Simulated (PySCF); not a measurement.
## Vertical ionisation from total energies

System: methyl ethyl ether (C₃H₈O), singlet, geometry from GFN2-xTB. Level: SVWN5/STO-3G (PySCF). Sums are taken with unrounded values, so a last digit can differ.

Total energies at one geometry, open shells unrestricted:

```csv
state,E (Eh)
"charge +0, multiplicity 1",-190.17954
"charge +1, multiplicity 2",-189.91937
```

The neutral's highest filled level lies at -1.73 eV.

**Question.** Work out the vertical ionisation energy and compare with the orbital energy.

**Answer.** IP = E(+1) - E(0) = 0.26017 Eh × 27.2114 eV/Eh = 7.08 eV. The orbital estimate -ε(HOMO) = 1.73 eV lies 5.35 eV below this method's own energy difference; for the exact functional the two agree, and approximate functionals with little or no exact exchange put the level too high. All are values of this method in this basis, for the states on which the SCF converged; none is measured.
